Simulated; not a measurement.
We consider diamond-structure Si, described by PBE (PAW).

An unreconstructed slab of the (110) face, relaxed with its symmetry kept, so that the two atoms of each surface chain stay at equal height (buckling, which would lower the energy, is left out), has 16 atoms, two equal faces of 21.156 Å² each and an energy of -10168.3340 eV. A bulk cell of 4 atoms with the same orientation and in-plane k mesh has -2543.2369 eV. Energies are extrapolated to zero smearing.

Numerical settings: plane-wave cutoff 500 eV, 6×8×1 k mesh (along the axes of the cell as run), gaussian smearing 0.02 eV, scalar-relativistic PAW data made under PBE.

Worked out: γ = (E_slab − N E_bulk per atom)/2A = [-10168.3340 − 16 × (-2543.2369/4)]/(2 × 21.156) = 0.1090 eV/Å². With 16.022 J/m² per eV/Å² this is 1.75 J/m², or 2.31 eV per surface cell and face.
